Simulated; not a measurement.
C4H5ClO can be A, `CC(=C=O)CCl`, or B, `ClC1=CCOC1`.

Program: an electronic-structure code. Geometries: PBE0-D4/def2-TZVP. ΔE: electronic, gas phase. CBS: MP2 limit from def2 TZ/QZ plus the TZ coupled-cluster correction, frozen cores. DFT in def2-TZVPP. Each species was taken in one conformer, which may not be the lowest.

Task: Which is lower in electronic energy at CCSD(T)/CBS, and by how much? (An estimate is asked.)

Result: The calculation gave: A, by 17.3 kJ/mol.

Task: Give E(B) − E(A) in kJ/mol with B2PLYP, HF/def2-TZVPP, PBE0-D4, MP2/def2-TZVPP, r2SCAN-D4, ωB97M-V, CCSD/def2-TZVPP. (An estimate is asked.)

Result: the program gave: B2PLYP 35.8, HF/def2-TZVPP 25.1, PBE0-D4 18.2, MP2/def2-TZVPP 26.6, r2SCAN-D4 33.2, ωB97M-V 22.4, CCSD/def2-TZVPP 17.3. None reverses the order clearly.

Largest T1 diagnostic: 0.013.

From PBE to PBE0 (25 % exact exchange), in def2-TZVPP and without D4, E(B) − E(A) moves by −16.8 kJ/mol.

Wall-clock times of runs on species here (11 atoms): PBE0-D4/def2-TZVPP single point (2 runs), 3.1 to 3.3 s each; CCSD(T)/def2-TZVPP single point (2 runs), 3.9 to 4.4 min each. They ran on 4 threads of Arm Neoverse V1 or Arm Neoverse V2. The hosts were shared, and the program was a development build.
